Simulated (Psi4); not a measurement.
Intermolecular potential of CH4 ··· Br2 (SMILES C and BrBr). Monomers: optimised at B3LYP-D3(BJ) (def2-TZVP), held rigid. Orientation: lowest of the rigid-body minima from ten starts at GFN2-xTB. Only R, the distance of the centres of mass, is varied, so the lowest point isn't the relaxed dimer.

Calculation: Psi4 1.11 with SAPT0/jun-cc-pVDZ, frozen core.

Components in kJ/mol:

```tsv
R / Å	electrostatics	exchange	induction	dispersion	total
4.35	-13.32	64.86	-18.28	-14.77	18.49
4.57	-5.21	30.81	-8.58	-9.46	7.56
4.78	-1.78	14.94	-4.19	-6.35	2.62
4.98	-0.36	7.42	-2.14	-4.45	0.48
5.21	0.26	3.30	-1.00	-3.02	-0.46
5.39	0.41	1.74	-0.56	-2.26	-0.67
5.64	0.42	0.72	-0.26	-1.55	-0.66
5.99	0.33	0.20	-0.09	-0.94	-0.50
6.46	0.21	0.04	-0.03	-0.51	-0.30
7.15	0.10	0.00	-0.01	-0.24	-0.14
8.16	0.04	0.00	0.00	-0.09	-0.05
9.46	0.01	0.00	0.00	-0.03	-0.02
```
